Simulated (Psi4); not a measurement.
# C6H14 (2-methylpentane) at DSD-PBEP86/6-31G(d) (density fitting for correlation, spherical functions)

What is the energy change on altering one bond length of C6H14 (2-methylpentane) at DSD-PBEP86/6-31G* (density fitting for correlation, spherical functions)? 

The calculation is run with Psi4 1.11.

1 further run of the same task is left out (it didn't finish).

## Step 1: Starting point

C6H14: 20 atoms, total charge 0, spin state singlet. SMILES: `CCCC(C)C`. Geometry: relaxed at PBE0-D4/def2-TZVP. This is one conformer, not always the lowest.

Some bond lengths: C1–C2 1.519 Å, C2–C3 1.520 Å, C3–C4 1.526 Å, C4–C5 1.522 Å, C4–C6 1.522 Å, C1–H7 1.094 Å, C1–H8 1.092 Å, C1–H9 1.094 Å, C2–H10 1.097 Å, C2–H11 1.095 Å, C3–H12 1.099 Å, C3–H13 1.097 Å, C4–H14 1.099 Å, C5–H15 1.093 Å, C5–H16 1.093 Å, C5–H17 1.095 Å. Some angles: C1–C2–C3 112.6°, C2–C3–C4 115.2°, C3–C4–C5 110.4°, C3–C4–C6 112.3°, C5–C4–C6 110.4°, C1–C2–H10 109.6°, C1–C2–H11 109.2°, C3–C2–H10 109.1°, C3–C2–H11 110.0°, C2–C1–H7 111.1°.

## Step 2: The energy at DSD-PBEP86/6-31G(d) (density fitting for correlation, spherical functions)

input.json

```json
{
  "schema_name": "qcschema_input",
  "schema_version": 1,
  "molecule": {
    "schema_name": "qcschema_molecule",
    "schema_version": 2,
    "symbols": ["C", "C", "C", "C", "C", "C", "H", "H", "H", "H", "H", "H", "H", "H", "H", "H", "H", "H", "H", "H"],
    "geometry": [5.19857988, -1.0702086, -0.39440474, 2.59808996, -1.05762302, 0.82152064, 0.7148456, 0.56472576, -0.61871523, -1.88333885, 0.8156058, 0.60750915, -3.49374456, 2.71224832, -0.83452195, -3.2443385, -1.71093914, 0.80872719, 5.11144461, -1.79986965, -2.32630955, 6.5273597, -2.2466387, 0.66028921, 5.98591537, 0.83845258, -0.48881546, 2.74395792, -0.36203373, 2.76822201, 1.89989285, -2.99984574, 0.95680613, 0.47972587, -0.19401818, -2.53703291, 1.51915083, 2.4611793, -0.85455305, -1.60050354, 1.54643848, 2.53032438, -5.33596297, 2.97327619, 0.06260663, -2.57074563, 4.55722573, -0.94240642, -3.82695996, 2.0630518, -2.77064085, -2.20368522, -3.06672314, 1.96421913, -5.11461935, -1.47757686, 1.65385051, -3.50502622, -2.54672721, -1.06665591],
    "molecular_charge": 0,
    "molecular_multiplicity": 1,
    "fix_symmetry": "c1",
    "fix_com": true,
    "fix_orientation": true
  },
  "driver": "energy",
  "model": {
    "method": "dsd-pbep86",
    "basis": "6-31G*"
  },
  "keywords": {
    "puream": true,
    "e_convergence": 1e-09,
    "d_convergence": 1e-08,
    "scf_type": "pk",
    "dft_radial_points": 99,
    "dft_spherical_points": 590,
    "num_frozen_docc": 6
  }
}
```

The run is started by

```
$ psi4 --qcschema input.json -n 1 --memory 2200MB
```

stdout:

```text
Psi4 1.11 release

   => Loading Basis Set <=

    Name: 6-31G*
    Role: ORBITAL
    Keyword: BASIS

         ---------------------------------------------------------
                                   SCF
                              RKS Reference
                        1 Threads,   2098 MiB Core
         ---------------------------------------------------------

  ==> Geometry <==

    Molecular point group: c1
    Full point group: C1

    Geometry (in Bohr), charge = 0, multiplicity = 1:

       Center              X                  Y                   Z               Mass
    ------------   -----------------  -----------------  -----------------  -----------------
         C            5.198579880000    -1.070208600000    -0.394404740000    12.000000000000
         C            2.598089960000    -1.057623020000     0.821520640000    12.000000000000
         C            0.714845600000     0.564725760000    -0.618715230000    12.000000000000
         C           -1.883338850000     0.815605800000     0.607509150000    12.000000000000
         C           -3.493744560000     2.712248320000    -0.834521950000    12.000000000000
         C           -3.244338500000    -1.710939140000     0.808727190000    12.000000000000
         H            5.111444610000    -1.799869650000    -2.326309550000     1.007825032230
         H            6.527359700000    -2.246638700000     0.660289210000     1.007825032230
         H            5.985915370000     0.838452580000    -0.488815460000     1.007825032230
         H            2.743957920000    -0.362033730000     2.768222010000     1.007825032230
         H            1.899892850000    -2.999845740000     0.956806130000     1.007825032230
         H            0.479725870000    -0.194018180000    -2.537032910000     1.007825032230
         H            1.519150830000     2.461179300000    -0.854553050000     1.007825032230
         H           -1.600503540000     1.546438480000     2.530324380000     1.007825032230
         H           -5.335962970000     2.973276190000     0.062606630000     1.007825032230
         H           -2.570745630000     4.557225730000    -0.942406420000     1.007825032230
         H           -3.826959960000     2.063051800000    -2.770640850000     1.007825032230
         H           -2.203685220000    -3.066723140000     1.964219130000     1.007825032230
         H           -5.114619350000    -1.477576860000     1.653850510000     1.007825032230
         H           -3.505026220000    -2.546727210000    -1.066655910000     1.007825032230

  Running in c1 symmetry.

  Rotational constants: A =      0.22307  B =      0.05767  C =      0.04959 [cm^-1]
  Rotational constants: A =   6687.39859  B =   1728.85114  C =   1486.56175 [MHz]
  Nuclear repulsion =  254.738449992288906

  Charge       = 0
  Multiplicity = 1
  Electrons    = 50
  Nalpha       = 25
  Nbeta        = 25

  ==> Algorithm <==

  SCF Algorithm Type is PK.
  DIIS enabled.
  MOM disabled.
  Fractional occupation disabled.
  Guess Type is SAD.
  Energy threshold   = 1.00e-09
  Density threshold  = 1.00e-08
  Integral threshold = 1.00e-12

  ==> Primary Basis <==

  Basis Set: 6-31G*
    Blend: 6-31G*
    Number of shells: 64
    Number of basis functions: 112
    Number of Cartesian functions: 118
    Spherical Harmonics?: true
    Max angular momentum: 2

  ==> DFT Potential <==

   => LibXC <=

    Version 7.1.2

   => Composite Functional: DSD-PBEP86 <=

    DSD-PBEP86 SCS Double Hybrid XC Functional (not dispersion corrected)

    Deriv               =              1
    GGA                 =           TRUE
    Meta                =          FALSE

    Exchange Hybrid     =           TRUE
    MP2 Hybrid          =           TRUE

   => Exchange Functionals <=

    0.2800     XC_GGA_X_PBE

   => Exact (HF) Exchange <=

    0.7200               HF

   => Correlation Functionals <=

    0.4400     XC_GGA_C_P86

   => MP2 Correlation <=

    MP2 SCS Hybrid      =           TRUE
    MP2 OS Alpha        =       0.510000
    MP2 SS Alpha        =       0.360000

   => LibXC Density Thresholds  <==

    XC_GGA_C_P86:  1.00E-15
    XC_GGA_X_PBE:  1.00E-15

   => Molecular Quadrature <=

    Radial Scheme          =       TREUTLER
    Pruning Scheme         =           NONE
    Nuclear Scheme         =       TREUTLER

    Blocking Scheme        =         OCTREE
    BS radius alpha        =              1
    Pruning alpha          =              1
    Radial Points          =             99
    Spherical Points       =            590
    Total Points           =        1075535
    Total Blocks           =           7258
    Max Points             =            256
    Max Functions          =            109
    Weights Tolerance      =       1.00E-15

  ==> Integral Setup <==

  Using in-core PK algorithm.
   Calculation information:
      Number of atoms:                  20
      Number of AO shells:              64
      Number of primitives:            146
      Number of atomic orbitals:       118
      Number of basis functions:       112

      Integral cutoff                 1.00e-12
      Number of threads:                 1

  Performing in-core PK
  Using 40049912 doubles for integral storage.
  We computed 1860605 shell quartets total.
  Whereas there are 2164240 unique shell quartets.

  ==> DiskJK: Disk-Based J/K Matrices <==

    J tasked:                  Yes
    K tasked:                  Yes
    wK tasked:                  No
    Memory [MiB]:             1200
    Schwarz Cutoff:          1E-12

  Cached 12.5% of DFT collocation blocks in 0.336 [GiB].

  Minimum eigenvalue in the overlap matrix is 3.7652871944E-03.
  Reciprocal condition number of the overlap matrix is 6.5213093783E-04.
    Using symmetric orthogonalization.

  ==> Pre-Iterations <==

  SCF Guess: Superposition of Atomic Densities via on-the-fly atomic UHF (no occupation information).

   -------------------------
    Irrep   Nso     Nmo
   -------------------------
     A        112     112
   -------------------------
    Total     112     112
   -------------------------

  ==> Iterations <==

                        Total Energy        Delta E     RMS |[F,P]|

   @RKS iter SAD:  -235.18703296954902   -2.35187e+02   0.00000e+00
   @RKS iter   1:  -235.83888070757860   -6.51848e-01   5.33509e-03 DIIS/ADIIS
   @RKS iter   2:  -235.98165546093702   -1.42775e-01   3.32687e-03 DIIS/ADIIS
   @RKS iter   3:  -236.05299923461772   -7.13438e-02   2.78761e-04 DIIS/ADIIS
   @RKS iter   4:  -236.05375630092445   -7.57066e-04   1.16225e-04 DIIS/ADIIS
   @RKS iter   5:  -236.05384508284328   -8.87819e-05   1.83276e-05 DIIS
   @RKS iter   6:  -236.05384757314340   -2.49030e-06   3.81143e-06 DIIS
   @RKS iter   7:  -236.05384768238562   -1.09242e-07   7.76768e-07 DIIS
   @RKS iter   8:  -236.05384768921306   -6.82743e-09   2.14749e-07 DIIS
   @RKS iter   9:  -236.05384768925876   -4.57021e-11   4.84062e-08 DIIS
   @RKS iter  10:  -236.05384768928295   -2.41869e-11   1.21623e-08 DIIS
   @RKS iter  11:  -236.05384768928465   -1.70530e-12   4.10499e-09 DIIS
  Energy and wave function converged.

  ==> Post-Iterations <==

   Electrons on quadrature grid:
      Ntotal   =   50.0000096053 ; deviation = 9.605e-06

    Orbital Energies [Eh]
    ---------------------

    Doubly Occupied:

       1A    -10.850578     2A    -10.843086     3A    -10.840196
       4A    -10.836946     5A    -10.835164     6A    -10.835075
       7A     -1.004159     8A     -0.942057     9A     -0.844881
      10A     -0.837316    11A     -0.737787    12A     -0.692371
      13A     -0.587984    14A     -0.555443    15A     -0.549371
      16A     -0.523277    17A     -0.498677    18A     -0.481117
      19A     -0.477290    20A     -0.460199    21A     -0.442259
      22A     -0.424327    23A     -0.406716    24A     -0.404254
      25A     -0.396486

    Virtual:

      26A      0.173729    27A      0.198960    28A      0.212936
      29A      0.221605    30A      0.244136    31A      0.253767
      32A      0.258900    33A      0.264792    34A      0.276473
      35A      0.284100    36A      0.292765    37A      0.296488
      38A      0.317282    39A      0.323297    40A      0.346993
      41A      0.361948    42A      0.382695    43A      0.389177
      44A      0.404246    45A      0.619745    46A      0.638025
      47A      0.653473    48A      0.654917    49A      0.670587
      50A      0.690560    51A      0.722117    52A      0.788446
      53A      0.824540    54A      0.844193    55A      0.858898
      56A      0.875016    57A      0.902002    58A      0.910199
      59A      0.982542    60A      0.984504    61A      1.025393
      62A      1.046560    63A      1.065494    64A      1.076694
      65A      1.081144    66A      1.088364    67A      1.092368
      68A      1.098268    69A      1.119594    70A      1.127139
      71A      1.131646    72A      1.145272    73A      1.149905
      74A      1.175542    75A      1.180919    76A      1.210055
      77A      1.265819    78A      1.456652    79A      1.572487
      80A      1.600115    81A      1.618943    82A      1.641193
      83A      1.723732    84A      1.781144    85A      1.876637
      86A      1.916712    87A      1.982161    88A      2.020395
      89A      2.041292    90A      2.125885    91A      2.137365
      92A      2.172234    93A      2.188640    94A      2.216419
      95A      2.225699    96A      2.249746    97A      2.314079
      98A      2.356126    99A      2.431678   100A      2.459074
     101A      2.469013   102A      2.483601   103A      2.558212
     104A      2.583301   105A      2.604049   106A      2.679658
     107A      2.752630   108A      2.771193   109A      2.824395
     110A      2.922749   111A      3.014351   112A      3.045173

    Final Occupation by Irrep:
              A
    DOCC [    25 ]
    NA   [    25 ]
    NB   [    25 ]

  @RKS Final Energy:  -236.05384768928465

   => Energetics <=

    Nuclear Repulsion Energy =            254.7384499922889063
    One-Electron Energy =                -821.2301720701383374
    Two-Electron Energy =                 341.2569301475680845
    DFT Exchange-Correlation Energy =     -10.8190557590032714
    Empirical Dispersion Energy =           0.0000000000000000
    VV10 Nonlocal Energy =                  0.0000000000000000
    Total Energy =                       -236.0538476892846234

Computation Completed

Properties will be evaluated at   0.000000,   0.000000,   0.000000 [a0]

Properties computed using the SCF density matrix

 Multipole Moments:

 ------------------------------------------------------------------------------------
     Multipole            Electronic (a.u.)      Nuclear  (a.u.)        Total (a.u.)
 ------------------------------------------------------------------------------------

 L = 1.  Multiply by 2.5417464519 to convert [e a0] to [Debye]
 Dipole X            :          0.5558047           -0.5494946            0.0063101
 Dipole Y            :         -1.2680369            1.2690456            0.0010086
 Dipole Z            :         -1.9136709            1.9505942            0.0369233
 Magnitude           :                                                    0.0374722

 ------------------------------------------------------------------------------------

	total time  =        100 seconds =       1.67 minutes

   => Loading Basis Set <=

    Name: (6-31G* AUX)
    Role: RIFIT
    Keyword: DF_BASIS_MP2

	 --------------------------------------------------------
	                          DF-MP2
	      2nd-Order Density-Fitted Moller-Plesset Theory
	              RMP2 Wavefunction,   1 Threads

	 --------------------------------------------------------

   => Auxiliary Basis Set <=

  Basis Set: (6-31G* AUX)
    Blend: CC-PVDZ-RI
    Number of shells: 192
    Number of basis functions: 532
    Number of Cartesian functions: 606
    Spherical Harmonics?: true
    Max angular momentum: 3

	 --------------------------------------------------------
	                 NBF =   112, NAUX =   532
	 --------------------------------------------------------
	   CLASS    FOCC     OCC    AOCC    AVIR     VIR    FVIR
	   PAIRS       6      25      19      87      87       0
	 --------------------------------------------------------

	-----------------------------------------------------------
	 ==================> DF-MP2 Energies <====================
	-----------------------------------------------------------
	 Reference Energy          =    -236.0538476892846518 [Eh]
	 Singles Energy            =      -0.0000000000000000 [Eh]
	 Same-Spin Energy          =      -0.2067211997225055 [Eh]
	 Opposite-Spin Energy      =      -0.6727123638362075 [Eh]
	 Correlation Energy        =      -0.8794335635587129 [Eh]
	 Total Energy              =    -236.9332812528433578 [Eh]
	-----------------------------------------------------------
	 ================> DF-SCS-MP2 Energies <==================
	-----------------------------------------------------------
	 SCS Same-Spin Scale       =       0.3600000000000000 [-]
	 SCS Opposite-Spin Scale   =       0.5100000000000000 [-]
	 SCS Same-Spin Energy      =      -0.0744196319001020 [Eh]
	 SCS Opposite-Spin Energy  =      -0.3430833055564658 [Eh]
	 SCS Correlation Energy    =      -0.8761619031776174 [Eh]
	 SCS Total Energy          =    -236.9300095924622553 [Eh]
	-----------------------------------------------------------

    DSD-PBEP86 Energy Summary
    -------------------------
    DFT Reference Energy                  =  -236.0538476892846518
    Scaled MP2 Correlation                =    -0.4175029374565678
    @Final double-hybrid DFT total energy =  -236.4713506267412129

	total time  =          1 seconds =       0.02 minutes

    Psi4 run time: 0:01:40.81
```

The result, in JSON:

```text
{
 "driver": "energy",
 "model": {
  "method": "dsd-pbep86",
  "basis": "6-31G*"
 },
 "success": true,
 "return_result": -236.4713506267412,
 "properties": {
  "calcinfo_nbasis": 112,
  "calcinfo_nmo": 112,
  "calcinfo_nalpha": 25,
  "calcinfo_nbeta": 25,
  "calcinfo_natom": 20,
  "nuclear_repulsion_energy": 254.7384499922889,
  "return_energy": -236.4713506267412,
  "scf_one_electron_energy": -821.2301720701383,
  "scf_two_electron_energy": 341.2569301475681,
  "scf_xc_energy": -10.819055759003271,
  "scf_dipole_moment": [0.006310136537858835, 0.0010086482059550317, 0.036923271904038435],
  "scf_total_energy": -236.05384768928465,
  "scf_iterations": 11
 }
}
```

Wall time 1.7 min (1 thread of Intel Xeon Platinum 8259CL at 2.50GHz (Skylake/Cascade Lake), shared host); peak memory 0.96 GiB.

[end of part 1 of 2]
